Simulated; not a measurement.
Input file for the program: R-CCSD(T)/aug-cc-pV(D+d)Z on HCl (SMILES Cl) with ghost functions, monomers drawn apart or pushed together. Files ending in .json are basis or fitting sets from the Basis Set Exchange.

Input:
```yaml
crystal:
  periodic: [false, false, false]
  atoms:
    - {symbol: Cl, position_ang: [0.16152269, 0.47010764, 0.07032463]}
    - {symbol: H, position_ang: [-0.60971618, -0.44580183, -0.39279105]}
basis:
  gaussian:
    orbitals: aug-cc-pV_D+d_Z.json
    ghost_atoms:
      - {symbol: Cl, position_ang: [-0.77457957, -1.12687659, 3.75246542]}
      - {symbol: H, position_ang: [-0.35503729, -0.48146270, 2.71954594]}
magnetization: {spin_polarized: false}
correlation: {method: ccsd_t, electrons: outside_noble_gas}
scf: {lower_state_search: off}
```

Program output:

```
WARN dft: RAYON_NUM_THREADS=1 ignored (pool sized by the plan → 1); use --threads N
Functional definition: HF
these checks for a lower state are left out or cut short: stability, starts, cluster_reference, orbital_swaps, neighbouring_geometries, increment
integrals: 0.06 GiB planned
655 factors; integrals over basis functions are off by at most 4.1e-4 eV
mean field: 0.12 GiB planned
mean field evaluation 1: about -12519.4178 eV, gradient 1.0e1 eV
mean field evaluation 2: about -12519.4181 eV, gradient 1.0e1 eV
mean field evaluation 4: about -12519.8108 eV, gradient 1.1e0 eV
mean field evaluation 8: about -12519.8179 eV, gradient 1.6e-5 eV
mean field -12519.81789414 eV, -460.0948213722 hartree, gradient 7.0e-6 eV, S^2 0.000000; 0 other end points of the search recorded, 0 dependent functions left out
5 core orbitals not correlated
reference -12519.81789414 eV, -460.0948213722 hartree; 4, 4 occupied and 73, 73 virtual orbitals, 655 factors
second order -4.43260119 eV of doubles, -0.00000000 eV of singles
coupled cluster: 0.19 GiB planned
cycle   1  -4.81102291 eV  change   -3.8e-1 eV  update   3.8e-2
cycle   2  -4.91557456 eV  change   -1.0e-1 eV  update   1.2e-2
cycle   3  -4.92395654 eV  change   -8.4e-3 eV  update   2.8e-3
cycle   4  -4.92375021 eV  change    2.1e-4 eV  update   6.5e-4
cycle   5  -4.92352681 eV  change    2.2e-4 eV  update   1.4e-4
cycle   6  -4.92350515 eV  change    2.2e-5 eV  update   4.0e-5
cycle   7  -4.92350839 eV  change   -3.2e-6 eV  update   1.3e-5
cycle   8  -4.92350949 eV  change   -1.1e-6 eV  update   4.0e-6
perturbative correction -0.12163768 eV, -0.0044701022 hartree
Total energy: -12524.86304130 eV, -460.2802271108 hartree
Checks for a lower state left out: stability, starts, cluster_reference, orbital_swaps, neighbouring_geometries, increment
```

The run converged.

Cost: roughly 1.8 core-seconds.
